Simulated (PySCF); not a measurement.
Unrelated species, one level of theory. Computed with PySCF 2.14.0, density-fitted response routines, TDDFT B3LYP/def2-SVPD, vertical, gas phase, core orbitals frozen in the response. Geometries: PBE0-D3(BJ)/def2-SVP; one conformer of each isolated species. Triplets are in the Tamm–Dancoff approximation. Relativistic effects are left out although some hold elements past zinc.

Question: Rank by computed lowest singlet excitation energy, lowest first.
A. `c1ccc(/N=N/c2ccccc2)cc1` (C12H10N2)
B. `P#P` (P2)
C. `c1cc[pH]c1` (C4H5P)
D. `C=CP1C=C1` (C4H5P)
E. `FC(F)(F)[SiH]1CCOCC1` (C5H9F3OSi)
F. `CC(C)(F)S(C)(=O)=O` (C4H9FO2S)
G. `[GeH3][P]([GeH3])[GeH3]` (Ge3H9P)

Answer: A (2.49 eV), B (3.58 eV), D (4.45 eV), C (4.66 eV), G (5.65 eV), E (6.67 eV), F (7.25 eV).

```csv
SMILES,S1 (eV),first f ≥ 0.01 (nm),α (au),gap (eV),T1 (eV),S1 mainly
c1ccc(/N=N/c2ccccc2)cc1,2.49,334,184.0,3.86,1.84,H→L (99%)
P#P,3.58,196,45.8,5.14,2.65,H-1/H→L/L+1 (≥84%)
C=CP1C=C1,4.45,242,72.9,5.48,3.77,H→L (98%)
c1cc[pH]c1,4.66,266,69.9,5.16,3.04,H→L (95%)
[GeH3][P]([GeH3])[GeH3],5.65,219,129.6,6.52,–,H→L+2 (95%)
FC(F)(F)[SiH]1CCOCC1,6.67,186,90.1,7.60,6.54,H→L (97%)
CC(C)(F)S(C)(=O)=O,7.25,165,77.9,8.09,7.03,H→L (92%)
```

H and L stand for HOMO and LUMO; a dash means that no computed state gives the value. A slash joins orbitals within 0.01 eV of each other, whose weights are summed (≥ marks a lower bound).

Mean S1 by what the SMILES shows (count): single bonds only 6.16 eV (2); a double or triple bond but no aromatic ring 5.10 eV (3); an aromatic ring 3.58 eV (2).

- `c1ccc(/N=N/c2ccccc2)cc1`: Löwdin shares by element: HOMO nitrogen 76%, carbon 13% or more; LUMO nitrogen 44%, carbon 13% or more (atoms not listed hold the other 43%).
- `C=CP1C=C1`: Löwdin shares by element: HOMO phosphorus 47%, carbon 46% or more; LUMO carbon 77% (atoms not listed hold the other 23%).
- `c1cc[pH]c1`: Löwdin shares by element: HOMO carbon 87%; LUMO carbon 52% or more, phosphorus 16% (atoms not listed hold the other 32%).
- `[GeH3][P]([GeH3])[GeH3]`: Löwdin shares by element: HOMO phosphorus 60%, germanium 27%; LUMO (one of a set within 0.03 eV) germanium 35% or more, phosphorus 30%, hydrogen 8% or more (atoms not listed hold the other 28%).
- `FC(F)(F)[SiH]1CCOCC1`: Löwdin shares by element: HOMO oxygen 54%, carbon 24% or more (atoms not listed hold the other 21%); LUMO carbon 20% or more, silicon 16%, hydrogen 7% or more (atoms not listed hold the other 57%).
- `CC(C)(F)S(C)(=O)=O`: Löwdin shares by element: HOMO oxygen 48%, carbon 14% or more, sulfur 12% (atoms not listed hold the other 26%); LUMO carbon 22% or more, sulfur 17%, hydrogen 10% or more (atoms not listed hold the other 50%).

Time and hardware: 7 timed runs behind this (TDDFT B3LYP/def2-SVPD; inputs of 2 to 24 atoms) took 2.2 s to 15 min of wall time each (median 47 s), on 1 to 2 threads of various AMD EPYC, Arm Neoverse and Intel Xeon processors (where recorded). Some hosts were shared, so the times are rough.
